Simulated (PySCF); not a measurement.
Gas-phase reaction: 2 CH2F + C2F4 = CHF3 + 3 CHF

Method: PySCF energies plus ideal-gas RRHO corrections (1 bar). † marks an energy on the PBE0/def2-TZVP geometry and frequencies; other levels use their own. 6-31G* has spherical d functions here. Open shells (unrestricted): CH2F (multiplicity 2); the rest are closed-shell singlets. B3LYP is the form with VWN-RPA correlation. CH2F, CHF: computed as isolated molecules; such fragments, hydroxides, amides, oligomers or adducts are transient or little studied in the gas. The harmonic model lacks anharmonicity and excited electronic states, which grow with temperature; levels with a mode under 35 cm⁻¹ are left out.

ΔH° and ΔS° at 298 K: B3LYP/6-31G* 518 kJ, 159 J/K; BLYP/def2-TZVP† 493 kJ, 158 J/K; HF/def2-TZVP† 471 kJ, 158 J/K.

Task: With the heat capacities included, give log10 K (1 bar) at 500, 600, 1000, 1800, 2500 K from B3LYP/6-31G*, BLYP/def2-TZVP†, HF/def2-TZVP†.

Result: 
```csv
T (K),B3LYP/6-31G*,BLYP/def2-TZVP†,HF/def2-TZVP†
500,-45.9,-43.3,-41.0
600,-36.9,-34.8,-32.9
1000,-19.0,-17.8,-16.6
1800,-7.3,-6.6,-6.0
2500,-3.3,-2.8,-2.3
```
